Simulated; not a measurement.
hcp Hf was calculated with B3LYP (VWN-RPA form) (plane waves, PAW).

Input file:

Input:
```yaml
crystal:
  lattice:
    - [1.628509651, -2.8206614562, 0.0]
    - [1.628509651, 2.8206614562, 0.0]
    - [0.0, 0.0, 5.1583739611]
  atoms:
    - { symbol: Hf, position: [0.3333333333, 0.6666666667, 0.25] }
    - { symbol: Hf, position: [0.6666666667, 0.3333333333, 0.75] }
basis:
  ecutwfc: 460
  ecutrho_ratio: 4
  xc_grid: 2
kpoints:
  mp_grid: { grid: [12, 12, 6] }
hamiltonian:
  xc: b3lyp
  dispersion: none
  pseudopotentials: { kind: paw }
scf:
  occupations: { method: fermi_dirac, width: 0.05 }
output:
  forces: true
  stress: true
  eigenvalues: true
relax:
  f_tol: 0.01
  escape_saddle: false
  max_steps: 80
  cell: { stress_tol: 0.05, fix: [volume] }
```

Output (set-up and result lines):

```
Relaxation: its limit of steps is 80 (relax.max_steps)
Crystal: 2 atoms, lattice volume = 47.390 Å³
Basis set: ecut = 460 eV, 1087 PW (Γ), exchange–correlation on 48×48×80 points (8 copies of the dense FFT grid, shifted against one another)
Bands: 32, of which v1, the nominal top of the filled ones, is band 26 counted from 1 (25 counted from 0)
Symmetry: 24 space group operations
Space group: P63/mmc (ITA 194), of the structure as read, at distance tolerance 3.6e-5 Å
k-points: 76 of 864
Functional: x = 0.1 slater + 0.9 b88, c = 0.19 vwn_rpa + 0.81 lyp, warm-up for x = 0.08 slater + 0.72 b88 + 0.2 exact, c = 0.19 vwn_rpa + 0.81 lyp
SCF iter   1: F=—  HF=-31469.980911 eV  |F-HF|=—  |Δ(HF+E_count)|=         —  Δρ=5.65e-3  dr2=1.56e-2
SCF iter   2: F=—  HF=-31469.981275 eV  |F-HF|=—  |Δ(HF+E_count)|=   3.64e-4  Δρ=3.89e-3  dr2=8.01e-3
  ...
SCF 1 converged in 11 iterations: F = -31469.980936 eV  dr2 = 3.62e-12
Crystal: 2 atoms, lattice volume = 47.390 Å³
Initial density: handed on by an earlier stage of this run
Functional: x = 0.08 slater + 0.72 b88 + 0.2 exact, c = 0.19 vwn_rpa + 0.81 lyp
  ...
Crystal: 2 atoms, lattice volume = 47.390 Å³
Crystal: 2 atoms, lattice volume = 47.390 Å³
Crystal: 2 atoms, lattice volume = 47.390 Å³
Crystal: 2 atoms, lattice volume = 47.390 Å³
SCF 9 converged in 2 iterations: F = -31466.860911 eV  dr2 = 1.25e-12
Crystal: 2 atoms, lattice volume = 47.390 Å³
Crystal: 2 atoms, lattice volume = 47.390 Å³
SCF 11 converged in 5 iterations: F = -31466.860926 eV  dr2 = 1.65e-11
Crystal: 2 atoms, lattice volume = 47.390 Å³
SCF 12 converged in 3 iterations: F = -31466.860926 eV  dr2 = 5.23e-12
Crystal: 2 atoms, lattice volume = 47.390 Å³
SCF 13 converged in 3 iterations: F = -31466.860926 eV  dr2 = 1.68e-12
Crystal: 2 atoms, lattice volume = 47.390 Å³
SCF iter   1: F=—  HF=-31466.860926 eV  |F-HF|=—  |Δ(HF+E_count)|=         —  Δρ=2.04e-7  dr2=1.92e-12
SCF iter   2: F=-31466.860926 eV  HF=-31466.860926 eV  |F-HF|=3.64e-12  |Δ(HF+E_count)|=  2.55e-11  Δρ=1.04e-7  dr2=4.70e-13
SCF 14 converged in 2 iterations: F = -31466.860926 eV  dr2 = 4.70e-13
Free energy (F): -31466.860926 eV
Internal energy: -31466.857298 eV  (E = F + TS)
E sigma→0 (E₀):  -31466.859112 eV
Fermi energy:    19.022812 eV
--- Forces (eV/Å), atoms counted from 1 ---
  atom   1  Hf    -0.00000000    -0.00000000    -0.00000000
  atom   2  Hf    -0.00000000     0.00000000     0.00000000
--- Stress (GPa, compression-positive) ---
       -2.609361      -0.000000      -0.000000
       -0.000000      -2.609361      -0.000000
       -0.000000      -0.000000      -2.609652
  P = ⅓ Tr σ = -2.6095 GPa (-26.095 kbar)
```

The cell is one volume of an energy–volume scan, off the minimum.

The PAW data were made under PBE.

Computing time: about 24 core-minutes (a rough figure).
